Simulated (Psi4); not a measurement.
# HOF (hypofluorous acid) at CCSD(T)/cc-pCVDZ (sweep point 2)

Aim: the energy change on altering one bond length of HOF (hypofluorous acid) at CCSD(T)/cc-pCVDZ (sweep point 2), from 2 runs. 

Program for the calculation: Psi4 1.11.

### Step 1. Starting point

HOF: 3 atoms, total charge 0, spin state singlet. As SMILES, `OF`. Geometry: relaxed at PBE0-D4/def2-TZVP.

Bond lengths: O1–F2 1.406 Å, O1–H3 0.969 Å. Angles: F2–O1–H3 99.1°.

### Step 2. The energy at CCSD(T)/cc-pCVDZ (sweep point 2)

The input, job.inp:

```
memory 1.6 GB

molecule {
  0 1
  O      0.430590    -0.210340     0.216330
  F     -0.221910     1.014620    -0.010980
  H     -0.208690    -0.804280    -0.205350
  symmetry c1
}

set {
  basis           cc-pCVDZ
  puream          true
  scf_type        pk
  num_frozen_docc 0
}

E, wfn = energy("ccsd(t)", return_wfn=True)
```

Launch:

```sh
psi4 -i job.inp -o job.out -n 1
```

job.out:

```text
[...]
  Running in c1 symmetry.
[...]
  Nuclear repulsion =   34.062701107921029
[...]
  Multiplicity = 1
[...]
  Nalpha       = 9
  Nbeta        = 9
[...]
    Number of basis functions: 41
[...]
   @RHF iter   1:  -174.72000712280584   -6.75461e-01   6.51165e-03 DIIS/ADIIS
[...]
   @RHF iter  12:  -174.74690300174490   -1.22213e-12   6.80657e-09 DIIS
[...]
    Orbital Energies [Eh]
    ---------------------
    Doubly Occupied:
       1A    -26.342433     2A    -20.686291     3A     -1.654050
       4A     -1.308816     5A     -0.775548     6A     -0.720758
       7A     -0.683804     8A     -0.597171     9A     -0.533812
[...]
  @RHF Final Energy:  -174.74690300174490
   => Energetics <=
    Nuclear Repulsion Energy =             34.0627011079210291
    One-Electron Energy =                -311.0138379100593511
    Two-Electron Energy =                 102.2042338003933821
    Total Energy =                       -174.7469030017449256
[...]
 Multipole Moments:
 ------------------------------------------------------------------------------------
     Multipole            Electronic (a.u.)      Nuclear  (a.u.)        Total (a.u.)
 ------------------------------------------------------------------------------------
 L = 1.  Multiply by 2.5417464519 to convert [e a0] to [Debye]
 Dipole X            :         -0.3612961           -0.0741923           -0.4354884
 Dipole Y            :          0.9597396           -1.7197104           -0.7599708
 Dipole Z            :          0.0000000            0.0000000            0.0000000
 Magnitude           :                                                    0.8759028
[...]
      * MP2 total energy                      = -175.211965436638565
[...]
      * CCSD total energy                     = -175.225007668950610
[...]
      * CCSD(T) total energy                  = -175.234028301294046
[...]
```

It took 6.3 s on 1 thread of Intel Xeon at 2.70GHz, shared host; peak memory 0.22 GiB.

### Step 3. The distorted shape, same level

The input, job.in:

```
memory 1600 mb

molecule {
  0 1
  O      0.942030     0.264827     0.553685
  F      0.289530     1.489787     0.326375
  H     -0.208690    -0.804280    -0.205350
  symmetry c1
}

set basis cc-pCVDZ
set puream true
set scf_type pk
set num_frozen_docc 0

energy("ccsd(t)")
```

Launch:

```sh
psi4 -i job.in -o job.out -n 1
```

job.out:

```text
[...]
  Running in c1 symmetry.
[...]
  Nuclear repulsion =   31.496395106691306
[...]
  Multiplicity = 1
[...]
  Nalpha       = 9
  Nbeta        = 9
[...]
    Number of basis functions: 41
[...]
   @RHF iter   1:  -174.51575531248216   -8.64269e-01   6.95414e-03 DIIS/ADIIS
[...]
   @RHF iter  13:  -174.57476111274633   -1.02318e-12   4.38519e-09 DIIS
[...]
    Orbital Energies [Eh]
    ---------------------
    Doubly Occupied:
       1A    -26.329512     2A    -20.713355     3A     -1.631865
       4A     -1.229110     5A     -0.706945     6A     -0.694855
       7A     -0.657574     8A     -0.519706     9A     -0.480239
[...]
  @RHF Final Energy:  -174.57476111274633
   => Energetics <=
    Nuclear Repulsion Energy =             31.4963951066913062
    One-Electron Energy =                -306.2159910206719360
    Two-Electron Energy =                 100.1448348012343104
    Total Energy =                       -174.5747611127463301
[...]
 Multipole Moments:
 ------------------------------------------------------------------------------------
     Multipole            Electronic (a.u.)      Nuclear  (a.u.)        Total (a.u.)
 ------------------------------------------------------------------------------------
 L = 1.  Multiply by 2.5417464519 to convert [e a0] to [Debye]
 Dipole X            :         -0.0142026           -0.6469570           -0.6611596
 Dipole Y            :          1.2206243           -2.1672661           -0.9466419
 Dipole Z            :          0.0000000           -0.0000000            0.0000000
 Magnitude           :                                                    1.1546700
[...]
      * MP2 total energy                      = -175.078780887790771
[...]
      * CCSD total energy                     = -175.098812627730354
[...]
      * CCSD(T) total energy                  = -175.115857321760842
[...]
```

Run time: 6.3 s. Hardware: 1 thread of Intel Xeon at 2.70GHz, shared host; peak memory 0.22 GiB.

### Step 4. Results

At CCSD(T)/cc-pCVDZ (sweep point 2):

| quantity | value |
| --- | --- |
| first shape: total energy | -175.23403 Eh |
| first shape: HOMO energy (Hartree–Fock orbitals) | -14.53 eV |
| first shape: LUMO energy (Hartree–Fock orbitals) | 4.40 eV |
| first shape: HOMO–LUMO gap (Hartree–Fock orbitals) | 18.93 eV |
| first shape: correlation energy | -487.1 mEh |
| first shape: (T) correction | -9.02 mEh |
| first shape: T1 diagnostic | 0.009 |
| distorted shape: total energy | -175.11586 Eh |
| distorted shape: HOMO energy (Hartree–Fock orbitals) | -13.07 eV |
| distorted shape: LUMO energy (Hartree–Fock orbitals) | -0.76 eV |
| distorted shape: HOMO–LUMO gap (Hartree–Fock orbitals) | 12.31 eV |
| distorted shape: correlation energy | -541.1 mEh |
| distorted shape: (T) correction | -17.04 mEh |
| distorted shape: T1 diagnostic | 0.025 |
| energy change with the O1–H3 bond stretched from 0.969 to 1.745 Å | 3.216 eV |

In words: With the O1–H3 bond stretched from 0.969 to 1.745 Å the energy rises by 3.22 eV (74 kcal/mol). The first shape isn't relaxed at this level, so the change isn't measured from a minimum. A restricted reference can't describe the breaking bond well at this length. The triples (first shape) make up 1.9 % of the correlation energy. The T1 diagnostic (distorted shape) of 0.025 is above the customary mark for such species, so a single reference may not serve. The triples (distorted shape) make up 3.2 % of the correlation energy.
